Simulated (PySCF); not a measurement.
Method: B3LYP-D3(BJ)/def2-TZVP in PySCF. Isolated molecules, 0 K electronic values unless said otherwise. One relaxed conformer stands for a flexible species; it need not be the lowest. B3LYP has the VWN-RPA correlation part, as in Gaussian. Delta-SCF ions had no search for a lower state. Excitations are Tamm–Dancoff values on a coarser integration grid. The basis has no diffuse functions, so Rydberg states are missing or too high.

Reference species (SMILES): `CC` (neutral, multiplicity 1).

| Quantity | Result |
|---|---|
| S1 oscillator strength | 0.000 |
| S1 excitation (TDA) | 9.35 eV |
| HOMO–LUMO gap | 10.47 eV |
| vertical ionisation energy (Delta-SCF) | 12.25 eV |

After one change: the S1 oscillator strength hardly moves; the S1 excitation (TDA) drops by 5.06 eV; the HOMO–LUMO gap decreases by 4.31 eV; the vertical ionisation energy (Delta-SCF) falls by 2.36 eV.

### Question
Name the change that produced these shifts. The new species is one of these.
A) `CCOC` (C–C–O–C torsion 73°)
B) `CCB(O)O`
C) `CCC(=O)O` (C–C–C–O torsion 0°, O–C–O–H torsion 0°)
D) `CCC=O` (C–C–C–O torsion 124°)

### Answer
D, `CCC=O` (C–C–C–O torsion 124°)
